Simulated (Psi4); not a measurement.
# HF/cc-pVDZ (density fitting, sweep point 3) run of C2H4Si (ethynylsilane)

We compute energy and forces of C2H4Si (ethynylsilane). Input form: a Python script.

The results are computed with Psi4 1.11.

## Step 1: The molecule

The species is C2H4Si (7 atoms), typed as a singlet with charge 0. SMILES: `C#C[SiH3]`. The shape is that of a PBE0-D4/def2-TZVP optimisation.

Bond lengths: C1–C2 1.206 Å, C2–Si3 1.823 Å, C1–H4 1.066 Å, Si3–H5 1.483 Å, Si3–H6 1.483 Å, Si3–H7 1.483 Å. Angles: C1–C2–Si3 180.0°, C2–C1–H4 180.0°, C2–Si3–H5 109.3°, C2–Si3–H6 109.3°, C2–Si3–H7 109.3°, H5–Si3–H6 109.6°, H5–Si3–H7 109.6°, H6–Si3–H7 109.6°.

## Step 2: Energy and forces at HF/cc-pVDZ (density fitting, sweep point 3)

job.py

```python
import psi4

psi4.set_memory(1600000000)
psi4.set_num_threads(1)
psi4.set_output_file('output.dat', False)

m = psi4.geometry("""
0 1
C     -0.580700    -1.871400     0.172200
C     -0.218500    -0.726500     0.062400
Si     0.329800     1.004300    -0.103800
H     -0.901000    -2.883500     0.269300
H     -0.094500     1.528300    -1.425000
H     -0.281700     1.818100     0.974900
H      1.807900     1.062900     0.004400
symmetry c1
""")

psi4.set_options({
    'basis': 'cc-pVDZ',
    'reference': 'rhf',
    'scf_type': 'df',
    'guess': 'gwh',
})

E = psi4.gradient('scf')
print('gradient / Eh bohr^-1')
print(E.np.round(6))
```

On the command line:

```bash
$ python job.py
```

output.dat:

```text
Psi4 1.11 release

gradient() will perform analytic gradient computation.

   => Loading Basis Set <=

    Name: CC-PVDZ
    Role: ORBITAL
    Keyword: BASIS

         ---------------------------------------------------------
                                   SCF
                              RHF Reference
                        1 Threads,   1525 MiB Core
         ---------------------------------------------------------

  ==> Geometry <==

    Molecular point group: c1
    Full point group: C1

    Geometry (in Angstrom), charge = 0, multiplicity = 1:

[... 98 lines left out ...]
   @DF-RHF iter   3:  -366.74072101141519   -3.79222e-01   9.35666e-03 DIIS/ADIIS
[... 3 lines left out ...]
   @DF-RHF iter   7:  -366.93552962494584   -2.80056e-05   1.49604e-05 DIIS
[... 3 lines left out ...]
   @DF-RHF iter  11:  -366.93553132906487   -1.05492e-08   1.97870e-07 DIIS
[... 25 lines left out ...]
    Final Occupation by Irrep:
[... 11 lines left out ...]
    Two-Electron Energy =                 219.8513361597326252
[... 17 lines left out ...]
 Dipole Z            :          0.1671703           -0.1496803            0.0174900
[... 41 lines left out ...]
    Gradient:                    1
    J tasked:                  Yes
    K tasked:                  Yes
    wK tasked:                  No
    Integrals threads:           1
    Memory [MiB]:             1144
    Schwarz Cutoff:          1E-12
    Fitting Condition:       1E-10

   => Auxiliary Basis Set <=

  Basis Set: (CC-PVDZ AUX)
    Blend: CC-PVDZ-JKFIT
    Number of shells: 120
    Number of basis functions: 344
    Number of Cartesian functions: 392
    Spherical Harmonics?: true
    Max angular momentum: 3

  -Total Gradient:
     Atom            X                  Y                   Z
    ------   -----------------  -----------------  -----------------
       1       -0.004289265590    -0.013592882003     0.001300128505
       2        0.008687716661     0.027498831061    -0.002635924718
       3       -0.004028001310    -0.012761025843     0.001267301790
       4       -0.000224704854    -0.000707015993     0.000068401128
       5       -0.000062595939    -0.000135645538    -0.000024862969
       6       -0.000049771116    -0.000151524273     0.000011070807
       7       -0.000033377849    -0.000150737410     0.000013885458

	total time  =          0 seconds =       0.00 minutes
```

Standard output:

```text
gradient / Eh bohr^-1
[[-4.2890e-03 -1.3593e-02  1.3000e-03]
 [ 8.6880e-03  2.7499e-02 -2.6360e-03]
 [-4.0280e-03 -1.2761e-02  1.2670e-03]
 [-2.2500e-04 -7.0700e-04  6.8000e-05]
 [-6.3000e-05 -1.3600e-04 -2.5000e-05]
 [-5.0000e-05 -1.5200e-04  1.1000e-05]
 [-3.3000e-05 -1.5100e-04  1.4000e-05]]
```

Run time: 1.7 s. Hardware: 1 thread of Intel Xeon 6975P-C (Granite Rapids), shared host; peak memory 0.24 GiB.

## Step 3: Summary of results

Level: HF/cc-pVDZ (density fitting, sweep point 3).

| quantity | value |
| --- | --- |
| total energy | -366.93553 Eh |
| dipole moment | 0.49 D |
| HOMO energy | -10.92 eV |
| LUMO energy | 3.85 eV |
| HOMO–LUMO gap | 14.76 eV |
| largest force on an atom | 1.489 eV/Å |

What this shows: The largest force is 1.49 eV/Å: the shape isn't a stationary point for this species at this level.
